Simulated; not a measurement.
Here is a job for the program.
Input:
```yaml
crystal:
  periodic: [false, false, false]
  atoms:
    - {symbol: C, position_ang: [0.00350171, 0.00681221, 2.04717461]}
    - {symbol: C, position_ang: [0.00102454, 0.00199315, 0.59897157]}
    - {symbol: C, position_ang: [-0.00102454, -0.00199315, -0.59897157]}
    - {symbol: C, position_ang: [-0.00350171, -0.00681221, -2.04717461]}
    - {symbol: H, position_ang: [-0.01660974, 1.03166869, 2.41791685]}
    - {symbol: H, position_ang: [-0.87195983, -0.52171478, 2.42454899]}
    - {symbol: H, position_ang: [0.90099445, -0.48578258, 2.42139677]}
    - {symbol: H, position_ang: [-0.02489300, 1.01555447, -2.42465823]}
    - {symbol: H, position_ang: [0.89271120, -0.50189680, -2.42117830]}
    - {symbol: H, position_ang: [-0.88024308, -0.53782899, -2.41802609]}
basis:
  gaussian:
    orbitals: 6-31G
hamiltonian:
  xc: b3lyp
total_charge: -1
magnetization: {spin_polarized: true, initial_magnetization: 1}
```

Q: Estimate the <S^2> that B3LYP/6-31G returns for this input.

A: 0.752

Q: Predict the total energy from B3LYP/6-31G.

A: -155.7824 Eh

Q: What number of basis functions does B3LYP/6-31G give?

A: 48

A gas-phase anion may not be bound at this level; its values then depend on the basis.

Q: Roughly what does it cost on one core?

A: around 21 core-seconds (rough).
